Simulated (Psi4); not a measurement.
**CH4BN− (SMILES [H]/N=C/[BH2-]): U-wB97X/aug-cc-pVDZ**

Aim: the vertical doublet–quartet gap of CH4BN− at U-wB97X/aug-cc-pVDZ, from 2 runs. 

Program for the calculation: Psi4 1.11.

1 further run of the same task is left out (set aside as unsound or not needed).

### 1 The structure to begin with

CH4BN− has 7 atoms, charge -1, and is taken as a doublet. SMILES: `[H]/N=C/[BH2-]`. The shape is that of a GFN2-xTB optimisation.

Bond lengths: B1–C2 1.492 Å, C2–N3 1.338 Å, B1–H4 1.195 Å, B1–H5 1.208 Å, C2–H6 1.124 Å, N3–H7 1.032 Å. Angles: B1–C2–N3 126.5°, B1–C2–H6 116.6°, N3–C2–H6 116.9°, C2–B1–H4 123.7°, C2–B1–H5 119.3°, C2–N3–H7 111.7°, H4–B1–H5 117.0°.

### 2 The energy at U-wB97X/aug-cc-pVDZ

The input, input.inp:

```
memory 1.6 GB

molecule {
  -1 2
  B
  C 1 r2
  N 2 r3 1 a3
  H 1 r4 2 a4 3 d4
  H 1 r5 4 a5 2 d5
  H 2 r6 3 a6 1 d6
  H 3 r7 2 a7 6 d7

  r2 = 1.492446
  r3 = 1.338254
  a3 = 126.54192
  r4 = 1.195499
  a4 = 123.68881
  d4 = 0.05445
  r5 = 1.207948
  a5 = 116.97018
  d5 = -179.93694
  r6 = 1.123886
  a6 = 116.85681
  d6 = -179.90152
  r7 = 1.03229
  a7 = 111.6723
  d7 = 0.13473
  symmetry c1
  no_reorient
  no_com
}

set globals {
  reference            uks
  puream               true
  e_convergence        1e-09
  d_convergence        1e-08
  scf_type             pk
  dft_radial_points    99
  dft_spherical_points 590
  maxiter              200
}

energy_value, wavefunction = energy('wb97x/aug-cc-pVDZ', return_wfn=True)
print_variables()
```

Started as:

```
$ psi4 -i input.inp -o input.out -n 1
```

input.out:

```text
[...]
  Running in c1 symmetry.
[...]
  Nuclear repulsion =   56.828107578079269
[...]
  Multiplicity = 2
[...]
  Nalpha       = 12
  Nbeta        = 11
[...]
    Number of basis functions: 105
[...]
   @UKS iter   1:  -119.77693108277275   -7.75750e-01   6.54104e-03 DIIS/ADIIS
[...]
   @UKS iter  14:  -120.06071346727707   -1.81757e-11   3.98876e-09 DIIS
[...]
   @S^2 Observed:                7.663298726E-01
[...]
    Orbital Energies [Eh]
    ---------------------
    Alpha Occupied:
       1A    -14.184090     2A    -10.072902     3A     -6.586485
       4A     -0.792032     5A     -0.532049     6A     -0.381705
       7A     -0.378971     8A     -0.251358     9A     -0.233514
      10A     -0.213825    11A     -0.153062    12A     -0.042185
    Alpha Virtual:
      13A      0.152998    14A      0.160271    15A      0.166154
      16A      0.181193    17A      0.190744    18A      0.206227
      19A      0.232546    20A      0.254125    21A      0.279818
      22A      0.292786    23A      0.302099    24A      0.317885
      25A      0.329878    26A      0.361561    27A      0.363122
[...]
  @UKS Final Energy:  -120.06071346727707
   => Energetics <=
    Nuclear Repulsion Energy =             56.8281075780792690
    One-Electron Energy =                -278.1869497198986210
    Two-Electron Energy =                 113.5897420043690573
    DFT Exchange-Correlation Energy =     -12.2916133298267614
    Empirical Dispersion Energy =           0.0000000000000000
    VV10 Nonlocal Energy =                  0.0000000000000000
    Total Energy =                       -120.0607134672770684
[...]
 Multipole Moments:
 ------------------------------------------------------------------------------------
     Multipole            Electronic (a.u.)      Nuclear  (a.u.)        Total (a.u.)
 ------------------------------------------------------------------------------------
 L = 1.  Multiply by 2.5417464519 to convert [e a0] to [Debye]
 Dipole X            :          0.0003106           -0.0000114            0.0002992
 Dipole Y            :         -0.8600574            1.2475233            0.3874660
 Dipole Z            :          1.0300024            0.0923502            1.1223526
 Magnitude           :                                                    1.1873523
[...]
```

Run time: 34 s. Hardware: 1 thread of Intel Xeon 6975P-C (Granite Rapids), shared host; peak memory 0.79 GiB.

### 3 The quartet, same level

The input, run.py:

```python
import psi4

psi4.set_memory(1600000000)
psi4.set_num_threads(1)
psi4.core.set_output_file('output.dat', False)

m = psi4.geometry("""
-1 4
B     -1.66938406     0.64203445    -1.13789859
C      0.57098075     0.06570578     0.47541730
N      1.71846025    -2.17528264     0.71367397
H     -2.71090661    -0.89093028    -2.42982875
H     -2.51048226     2.76391343    -1.16724603
H      1.37386869     1.67905946     1.59931301
H      3.22746325    -2.08450020     1.94658798
units bohr
symmetry c1
no_reorient
no_com
""")

psi4.set_options({
    'basis': 'aug-cc-pVDZ',
    'reference': 'uks',
    'puream': True,
    'e_convergence': 1e-09,
    'd_convergence': 1e-08,
    'scf_type': 'pk',
    'dft_radial_points': 99,
    'dft_spherical_points': 590,
    'maxiter': 200,
})

result, w = psi4.energy("wb97x", molecule=m, return_wfn=True)
psi4.oeprop(w, "MAYER_INDICES", "MULLIKEN_CHARGES", "QUADRUPOLE")
print(f'wb97x energy: {result:.10f} Eh')
```

Started as:

```
$ python run.py
```

output.dat:

```text
[...]
  Running in c1 symmetry.
[...]
  Nuclear repulsion =   56.828101009841745
[...]
  Multiplicity = 4
[...]
  Nalpha       = 13
  Nbeta        = 10
[...]
    Number of basis functions: 105
[...]
   @UKS iter   1:  -119.55365127708595   -5.52471e-01   6.15653e-03 ADIIS/DIIS
[...]
   @UKS iter  22:  -119.91290700530614   -1.38840e-11   9.66974e-09 DIIS
[...]
   @S^2 Observed:                3.765437395E+00
[...]
    Orbital Energies [Eh]
    ---------------------
    Alpha Occupied:
       1A    -14.362848     2A    -10.185588     3A     -6.692800
       4A     -0.944677     5A     -0.661151     6A     -0.522886
       7A     -0.492773     8A     -0.391913     9A     -0.374129
      10A     -0.322715    11A     -0.297423    12A     -0.162235
      13A      0.014220
    Alpha Virtual:
      14A      0.127691    15A      0.135532    16A      0.146411
      17A      0.159737    18A      0.173094    19A      0.199020
      20A      0.218430    21A      0.229650    22A      0.246920
      23A      0.254637    24A      0.262208    25A      0.291709
[...]
  @UKS Final Energy:  -119.91290700530614
   => Energetics <=
    Nuclear Repulsion Energy =             56.8281010098417454
    One-Electron Energy =                -275.4267519762141774
    Two-Electron Energy =                 110.8693657902595646
    DFT Exchange-Correlation Energy =     -12.1836218291932887
    Empirical Dispersion Energy =           0.0000000000000000
    VV10 Nonlocal Energy =                  0.0000000000000000
    Total Energy =                       -119.9129070053061383
[...]
 Multipole Moments:
 ------------------------------------------------------------------------------------
     Multipole            Electronic (a.u.)      Nuclear  (a.u.)        Total (a.u.)
 ------------------------------------------------------------------------------------
 L = 1.  Multiply by 2.5417464519 to convert [e a0] to [Debye]
 Dipole X            :         -9.9020428            6.4881290           -3.4139138
 Dipole Y            :         10.9881571          -10.1550291            0.8331280
 Dipole Z            :         -4.5797292            2.1075548           -2.4721744
 Magnitude           :                                                    4.2965749
 L = 2.  Multiply by 1.3450342976 to convert [e a0^2] to [Debye ang]
 Quadrupole XX       :       -111.5270627           62.5176392          -49.0094234
 Quadrupole XY       :         46.8731736          -40.2452346            6.6279390
[...]
  Mulliken Charges: (a.u.)
   Center  Symbol    Alpha    Beta     Spin     Total
       1     B     2.94844  3.31366 -0.36522 -1.26210
       2     C     1.48393  2.52953 -1.04561  1.98654
       3     N     4.18134  2.88814  1.29320 -0.06948
       4     H     0.23967  0.11458  0.12509  0.64576
       5     H     0.23442  0.08930  0.14512  0.67628
       6     H     1.56106  0.57045  0.99061 -1.13151
       7     H     2.35114  0.49434  1.85680 -1.84548
   Total alpha = 13.00000, Total beta = 10.00000, Total charge = -1.00000
  Mayer Bond Indices:
[...]
```

The script printed:

```text
Memory set to   1.490 GiB by Python driver.
  Threads set to 1 by Python driver.
wb97x energy: -119.9129070053 Eh
```

Run time: 47 s. Hardware: 1 thread of Intel Xeon 6975P-C (Granite Rapids), shared host; peak memory 0.78 GiB.

### 4 Summary of results

Level: U-wB97X/aug-cc-pVDZ.

```
                                        quantity          value
                           doublet: total energy  -120.06071 Eh
     doublet: HOMO energy (highest over α and β)       -1.15 eV
      doublet: LUMO energy (lowest over α and β)        4.16 eV
                                   doublet: ⟨S²⟩          0.766
                           quartet: total energy  -119.91291 Eh
     quartet: HOMO energy (highest over α and β)        0.39 eV
      quartet: LUMO energy (lowest over α and β)        0.62 eV
                                   quartet: ⟨S²⟩          3.765
vertical energy of the quartet above the doublet       4.022 eV
```

**Reading.** At this shape the quartet lies 4.02 eV (388 kJ/mol) above the doublet. For an anion a state so high probably lies above electron detachment. Mulliken charges (quartet) run from -1.85 on H7 to +1.99 on C2; in a basis this large or diffuse they mean little. The HOMO (quartet) lies at positive energy, 0.39 eV; only total energies tell whether the electron is bound.
